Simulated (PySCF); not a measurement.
# C5H10S: runs on many settings

Which settings matter for C5H10S (`CCC1CSC1`), and how do bad ones show?

Programs: PySCF 2.14.0, with density-fitted response routines of our own. Each step states its level of theory. These are calculated values for one molecule in the gas phase, unless marked as measured. Atoms are numbered from 0 throughout.

## Step 1: Starting geometry

16 atoms, charge 0, multiplicity 1; geometry from: GFN2-xTB.

Bonds of the start (Å): C0–C1 1.52, C1–C2 1.52, C2–C3 1.53, C3–S4 1.83, S4–C5 1.83, C5–C2 1.53, C0–H6 1.09, C0–H7 1.09, C0–H8 1.09, C1–H9 1.09, C1–H10 1.09, C2–H11 1.09, C3–H12 1.09, C3–H13 1.09, C5–H14 1.09, C5–H15 1.09.

## Step 2: Shielding tensors: PBE0/pcSseg-1

The job: settings as JSON, then the geometry in Å.

```
{"job": {"kind": "nmr", "xc": "PBE0", "basis": "pcSseg-1"}, "charge": 0, "multiplicity": 1}
C      2.035131    -0.009257     0.061172
C      0.708343    -0.678998     0.399879
C     -0.441309    -0.098910    -0.413883
C     -1.819591    -0.703123    -0.120150
S     -2.616580     0.944194    -0.061060
C     -0.829830     1.344323    -0.070185
H      2.278557    -0.152165    -0.989544
H      2.837773    -0.431855     0.660580
H      1.984575     1.059133     0.258513
H      0.496741    -0.553657     1.464618
H      0.775489    -1.750665     0.197456
H     -0.210024    -0.184021    -1.479221
H     -2.236851    -1.348452    -0.888868
H     -1.885834    -1.190263     0.851550
H     -0.511970     1.659788     0.922454
H     -0.572218     2.102873    -0.804720
```

Method: GIAO PBE0/pcSseg-1 NMR shielding, non-relativistic, gas phase.

Run with:

```console
$ OMP_NUM_THREADS=1 python probes_run.py task.json out
```

One launch serves the whole session: the jobs run in the order shown.

Standard output:

```text
coarse grid: 13256 points
cycle   1  E = -594.2281556933  dE =  5.885e-01  |g| = 3.243e-01  |ddm| = 3.507e+00
cycle   2  E = -594.2299796059  dE = -1.824e-03  |g| = 3.329e-01  |ddm| = 6.425e-01
cycle   3  E = -594.2587487965  dE = -2.877e-02  |g| = 3.839e-02  |ddm| = 3.114e-01
cycle   4  E = -594.2590597147  dE = -3.109e-04  |g| = 1.953e-02  |ddm| = 7.990e-02
cycle   5  E = -594.2591528249  dE = -9.311e-05  |g| = 5.137e-03  |ddm| = 2.798e-02
cycle   6  E = -594.2591585489  dE = -5.724e-06  |g| = 1.516e-03  |ddm| = 4.900e-03
final grid: 121512 points
cycle   7  E = -594.2996255621  dE = -3.667e-05  |g| = 9.139e-03  |ddm| = 3.034e-02
cycle   8  E = -594.2996099274  dE =  1.563e-05  |g| = 1.192e-02  |ddm| = 1.912e-02
cycle   9  E = -594.2996465885  dE = -3.666e-05  |g| = 9.254e-04  |ddm| = 1.241e-02
cycle  10  E = -594.2996468046  dE = -2.161e-07  |g| = 2.448e-04  |ddm| = 1.224e-03
cycle  11  E = -594.2996468187  dE = -1.416e-08  |g| = 3.965e-05  |ddm| = 2.206e-04
cycle  12  E = -594.2996468191  dE = -3.696e-10  |g| = 1.473e-05  |ddm| = 6.737e-05
converged SCF energy = -594.2996468191

GIAO shielding tensors (ppm)
atom      isotropic    diamagn.    paramagn.     s11        s22        s33       span
  0 C      174.546     246.661     -72.115    160.252    175.344    188.042     27.789
  1 C      151.324     246.564     -95.239    138.299    145.215    170.460     32.160
  2 C      144.755     247.025    -102.271    121.835    148.294    164.135     42.300
  3 C      150.948     249.177     -98.228    136.118    137.696    179.030     42.912
  4 S      559.077    1054.458    -495.381    294.750    458.962    923.519    628.769
  5 C      150.621     248.626     -98.005    135.072    139.684    177.107     42.035
  6 H       31.173      29.831       1.342     26.669     29.090     37.760     11.091
  7 H       30.693      28.357       2.336     25.929     27.773     38.377     12.449
  8 H       30.892      30.312       0.580     26.261     30.674     35.740      9.479
  9 H       30.294      31.568      -1.275     26.287     30.401     34.193      7.907
 10 H       30.356      31.068      -0.712     25.902     29.378     35.788      9.886
 11 H       28.737      32.312      -3.575     25.901     29.208     31.103      5.201
 12 H       28.646      29.609      -0.963     24.762     26.445     34.732      9.969
 13 H       28.517      30.162      -1.646     25.347     27.552     32.651      7.304
 14 H       28.574      30.520      -1.946     24.778     28.465     32.480      7.702
 15 H       28.628      30.031      -1.403     24.490     27.171     34.223      9.732
```

It took 69 s on 1 thread, shared host.

The references, computed at this level on geometries of the same kind, shield at (ppm): 1H TMS 31.72, 13C TMS 186.9, 33S CS2 504. Their shielding less the atom's gives the shift. The references are single molecules in the gas phase. Atoms listed in one row are averaged.

| atoms | environment | σ (ppm) | δ (ppm) | δ scaled to CDCl3 |
| --- | --- | --- | --- | --- |
| C2 | sp3 CH in a ring | 144.8 | 42.2 | 39.2 |
| C3, C5 | sp3 CH2 bonded to S | 150.8 | 36.1 | 28.9 |
| C1 | sp3 CH2 | 151.3 | 35.6 | 32.8 |
| C0 | methyl carbon | 174.5 | 12.4 | 10.2 |
| H13, H14 | hydrogen on an sp3 CH2 bonded to S | 28.55 | 3.17 | 3.10 |
| H12, H15 | hydrogen on an sp3 CH2 bonded to S | 28.64 | 3.08 | 3.01 |
| H11 | hydrogen on an sp3 CH in a ring | 28.74 | 2.98 | 2.91 |
| H9, H10 | hydrogen on an sp3 CH2 | 30.33 | 1.39 | 1.42 |
| H6, H7, H8 | hydrogen on a methyl carbon | 30.92 | 0.80 | 0.86 |
| S4 | sulfide sulfur | 559 | -55 | – |

The scaled column applies a straight-line fit of computed shieldings to shifts measured in CDCl3, with any fitted terms for Cl, Br or S neighbours (root-mean-square error 0.16 ppm for H, 1.9 ppm for C).

The run also stored atomic charges by several schemes (e):

| atoms | Mulliken | IAO | Hirshfeld | ESP fit |
| --- | --- | --- | --- | --- |
| C0 | -0.26 | -0.42 | -0.12 | -0.23 |
| C1 | -0.20 | -0.25 | -0.07 | 0.14 |
| C2 | -0.34 | -0.10 | -0.02 | -0.35 |
| C3, C5 | -0.22 | -0.33 | -0.07 | 0.05 |
| S4 | -0.06 | 0.03 | -0.04 | -0.28 |

Mayer bond orders: C0–C1 1.06, C1–C2 1.00, C2–C3 0.99, C3–S4 1.01, S4–C5 1.01, C5–C2 0.98.

Ring of atoms C2, C3, S4, C5: NICS(0) -0.9, NICS(1) 0.8, NICS(1)zz 8.2 ppm (means of both faces).

The fields below are evaluated on a grid from the run's orbitals.

Frontier orbitals at PBE0/pcSseg-1, with the share of their density that lies nearest to each atom:

| orbital | energy (eV) | lies on |
| --- | --- | --- |
| HOMO | -6.21 | S4 79 % |
| LUMO | 0.41 | S4 48 %; C3, C5 about 12 % each |

ELF in a plane through or near 8 of the atoms.

Ten even steps from '0' (0.00) to '9' (1.00):
```
0000000000000000000000000000
0000000000000000000000000000
0000000000000000000000000000
0000000000000011100000000000
0000000000000146620000100000
0000000265000267741134420000
0000004999800253256668873100
0000004899900252768233984200
0000003699810278666262874100
0000478722754666515645641000
0001899943954975766875310000
0001899965735665733342000000
0000388611788621366631000000
0000011002999810156421000000
0000000004999910011000000000
0000000001899600000000000000
0000000000000000000000000000
0000000000000000000000000000
0000000000000000000000000000
0000000000000000000000000000
```
The map spans 11.0 Å across and 9.5 Å up, centred on the molecule. Atoms in the plane (x, y in Å): C0 (-2.0, 0.1), C1 (-0.8, -0.7), C3 (1.8, -0.8), S4 (2.6, 0.8), C5 (0.9, 1.3), H7 (-2.9, -0.4), H8 (-2.0, 1.1), H10 (-0.8, -1.7).

On the surface of density 0.002 e/bohr³ the electrostatic potential runs from -1.17 V near S4 to 0.70 V near H11.

## Step 3: TDDFT and polarisability: PBE0/def2-SVPD

Same as in step 2 but for these lines:

```diff
@@ -1,2 +1,2 @@
-{"job": {"kind": "nmr", "xc": "PBE0", "basis": "pcSseg-1"}, "charge": 0, "multiplicity": 1}
+{"job": {"kind": "uv", "xc": "PBE0", "basis": "def2-SVPD", "nstates": 6, "ntriplets": 2}, "charge": 0, "multiplicity": 1}
 C      2.035131    -0.009257     0.061172
```

With the program's defaults for keys left out, this is: TDDFT PBE0/def2-SVPD, vertical, gas phase, core orbitals frozen in the response.

Standard output:

```text
coarse grid: 13256 points
cycle   1  E = -594.0008172125  dE =  5.324e-01  |g| = 3.086e-01  |ddm| = 5.882e+00
cycle   2  E = -594.0021511292  dE = -1.334e-03  |g| = 3.211e-01  |ddm| = 1.196e+00
cycle   3  E = -594.0297213676  dE = -2.757e-02  |g| = 3.682e-02  |ddm| = 5.360e-01
cycle   4  E = -594.0299969414  dE = -2.756e-04  |g| = 2.044e-02  |ddm| = 1.507e-01
cycle   5  E = -594.0301125348  dE = -1.156e-04  |g| = 5.417e-03  |ddm| = 5.076e-02
cycle   6  E = -594.0301196587  dE = -7.124e-06  |g| = 1.158e-03  |ddm| = 1.142e-02
final grid: 121512 points
cycle   7  E = -594.0970288480  dE = -4.166e-05  |g| = 9.243e-03  |ddm| = 1.355e-01
cycle   8  E = -594.0970103046  dE =  1.854e-05  |g| = 1.226e-02  |ddm| = 3.574e-02
cycle   9  E = -594.0970512046  dE = -4.090e-05  |g| = 1.024e-03  |ddm| = 2.225e-02
cycle  10  E = -594.0970514878  dE = -2.832e-07  |g| = 2.563e-04  |ddm| = 3.102e-03
cycle  11  E = -594.0970515040  dE = -1.628e-08  |g| = 4.352e-05  |ddm| = 5.555e-04
cycle  12  E = -594.0970515045  dE = -4.901e-10  |g| = 1.584e-05  |ddm| = 1.684e-04
converged SCF energy = -594.0970515045

Static polarisability (au): isotropic 78.203, principal 66.580 75.294 92.733

Singlet excitations
state   eV       nm        f      main configurations
  1   4.6177    268.5   0.00010   H->L 0.96
  2   5.8497    211.9   0.01880   H->L+2 0.69, H->L+1 0.27
  3   5.8981    210.2   0.01174   H->L+1 0.67, H->L+2 0.29
  4   6.2715    197.7   0.03273   H->L+3 0.96
  5   6.8100    182.1   0.00306   H->L+4 0.85
  6   6.9264    179.0   0.02833   H-1->L 0.95

Triplet excitations (Tamm-Dancoff, eV): 4.1270 5.3623
```

Wall time 75 s (1 thread, shared host).

The orbitals next to the gap, with their largest atomic shares:

| orbital | eV | atoms |
| --- | --- | --- |
| HOMO−3 | -9.53 | C2 22 %, C1 22 %, H11 11 % |
| HOMO−2 | -9.18 | C5 21 %, C3 19 %, C2 15 % |
| HOMO−1 | -8.15 | S4 43 %, C2 14 %, C3 13 % |
| HOMO | -6.23 | S4 70 %, C5 10 %, C3 10 % |
| LUMO | 0.07 | S4 57 %, C5 11 %, C3 10 % |
| LUMO+1 | 0.65 | S4 15 %, C0 14 %, C1 10 % |
| LUMO+2 | 0.98 | S4 53 %, C5 10 %, C3 10 % |

With each of the 6 states as a Gaussian band of 0.4 eV half-width at 1/e, the curve within the window shown has maxima at 204 nm (ε 2,000), 182 nm (ε 1,400) L/(mol cm). Beyond the last state computed it falls off for lack of states. The curve at chosen wavelengths:

| nm | ε (L/mol/cm) |
| --- | --- |
| 172 | 700 |
| 177 | 1217 |
| 183 | 1398 |
| 188 | 1398 |
| 194 | 1646 |
| 199 | 1912 |
| 205 | 1997 |
| 210 | 1819 |
| 216 | 1377 |
| 221 | 937 |
| 227 | 490 |
| 232 | 246 |
| 238 | 92 |
| 243 | 36 |
| 249 | 12 |
| 254 | 6 |
| 260 | 4 |
| 265 | 4 |
| 271 | 4 |
| 276 | 4 |
| 282 | 3 |
| 287 | 2 |
| 293 | 2 |
| 298 | 1 |
| 304 | 1 |
| 309 | 0 |

Leading natural transition orbitals of singlet state 4: the hole lies on S4 78 %; the particle on H13, H14 about 18 % each; H9, H11 about 13 % each; S4 12 %.

Leading natural transition orbitals of singlet state 1: the hole lies on S4 79 %; the particle on S4 51 %; C3, C5 about 11 % each.

Ground-state properties from the same run:

| property | computed |
| --- | --- |
| dipole moment (D) | 2.27 |
| polarisability (Å³) | 11.59 |
| HOMO–LUMO gap (eV) | 6.30 |
| −ε(HOMO) (eV) | 6.23 |

## Step 4: NMR shieldings: PBE0/STO-3G

Same as in step 3 but for these lines:

```diff
@@ -1,2 +1,2 @@
-{"job": {"kind": "uv", "xc": "PBE0", "basis": "def2-SVPD", "nstates": 6, "ntriplets": 2}, "charge": 0, "multiplicity": 1}
+{"job": {"kind": "nmr", "xc": "PBE0", "basis": "STO-3G", "pop": false, "scf": {"aux": "def2-universal-jfit", "max_cycle": 59}, "grid": 0}, "charge": 0, "multiplicity": 1}
 C      2.035131    -0.009257     0.061172
```

Level: GIAO PBE0/STO-3G NMR shielding, non-relativistic, gas phase.

Standard output:

```text
final grid: 13256 points
cycle   1  E = -587.0884096413  dE =  3.886e-01  |g| = 2.047e-01  |ddm| = 4.933e+00
cycle   2  E = -587.0983886496  dE = -9.979e-03  |g| = 1.558e-01  |ddm| = 6.515e-01
cycle   3  E = -587.1070703550  dE = -8.682e-03  |g| = 3.681e-02  |ddm| = 2.889e-01
cycle   4  E = -587.1074804351  dE = -4.101e-04  |g| = 6.745e-03  |ddm| = 5.554e-02
cycle   5  E = -587.1074934037  dE = -1.297e-05  |g| = 1.761e-03  |ddm| = 1.128e-02
cycle   6  E = -587.1074945483  dE = -1.145e-06  |g| = 1.228e-04  |ddm| = 2.958e-03
cycle   7  E = -587.1074945527  dE = -4.384e-09  |g| = 5.225e-05  |ddm| = 2.374e-04
cycle   8  E = -587.1074945535  dE = -8.517e-10  |g| = 3.836e-06  |ddm| = 7.614e-05
converged SCF energy = -587.1074945535

GIAO shielding tensors (ppm)
atom      isotropic    diamagn.    paramagn.     s11        s22        s33       span
  0 C      217.731     244.237     -26.506    208.919    213.598    230.677     21.758
  1 C      206.491     245.091     -38.601    194.877    203.762    220.834     25.957
  2 C      198.502     244.360     -45.858    175.051    207.738    212.718     37.668
  3 C      203.172     249.746     -46.575    192.857    195.312    221.346     28.489
  4 S      642.692    1042.175    -399.483    384.151    614.467    929.458    545.306
  5 C      202.900     249.616     -46.715    192.679    194.772    221.250     28.571
  6 H       32.511      30.978       1.534     27.071     30.098     40.365     13.294
  7 H       32.244      29.614       2.629     26.749     28.488     41.494     14.744
  8 H       32.449      31.611       0.839     26.586     31.908     38.854     12.267
  9 H       31.998      33.175      -1.177     26.582     31.183     38.227     11.646
 10 H       32.069      31.952       0.116     25.967     30.361     39.879     13.912
 11 H       31.056      33.328      -2.271     26.201     30.467     36.501     10.300
 12 H       31.875      30.644       1.231     27.316     27.959     40.351     13.035
 13 H       31.726      31.863      -0.137     27.343     29.679     38.156     10.813
 14 H       31.761      32.800      -1.040     27.370     30.251     37.661     10.291
 15 H       31.901      31.522       0.379     27.077     28.734     39.892     12.815
```

Wall time 2.9 s (1 thread, shared host).

A normal end doesn't make this result sound: the fitting basis def2-universal-jfit is not made for Coulomb and exchange fitting here; grid level 0 is too coarse; the basis STO-3G is minimal. Its shieldings differ from those of step 2 (PBE0/pcSseg-1) by up to 84 ppm (S4).

[end of part 1 of 2]
